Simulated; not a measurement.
Molecule: sum formula H2BO, charge 0, multiplicity 2. It need not be the lowest isomer of its formula. 
Coordinates optimised at B3LYP-D3(BJ)/def2-TZVP:
```xyz
4

B      0.4880    -0.0662    -0.3457
O     -0.5508     0.0747     0.3902
H      1.1612    -1.0678    -0.2660
H      0.8049     0.8010    -1.1269
```
Charge 0, spin multiplicity 2.


Quantity: enthalpy of formation at 298 K (from the atomisation energy, B3LYP-D3(BJ)/def2-TZVP harmonic zero-point and thermal terms from the program, and the atoms' enthalpies of formation in the G2/97 table, which holds older values for B and Si; no spin-orbit terms, and no core term in the frozen-core levels), in kJ/mol. Correlated levels leave the core frozen unless marked. Open shells are spin-unrestricted. No spin-orbit coupling. No relativistic terms. The coupled-cluster limit lacks core correlation, which all-electron functionals hold. Basis-set limits of correlation are two-point, X^-3; Hartree-Fock from the larger set.

```csv
level,program,enthalpy of formation at 298 K (kJ/mol)
HF/6-31G*,unnamed code,252.0
BLYP-D4/def2-TZVPD,unnamed code + dftd4,-113.4
LC-wPBE-D4/def2-TZVPD,unnamed code + dftd4,-75.2
B2GP-PLYP-D3(BJ)/def2-TZVPD,unnamed code + dftd3,-54.2
```

### Question
What does CCSD(T)/CBS(aug-cc-pVTZ,aug-cc-pVQZ) give?

### Answer
-59.6 kJ/mol, so B2GP-PLYP-D3(BJ)/def2-TZVPD differs from it by 5.4 kJ/mol.
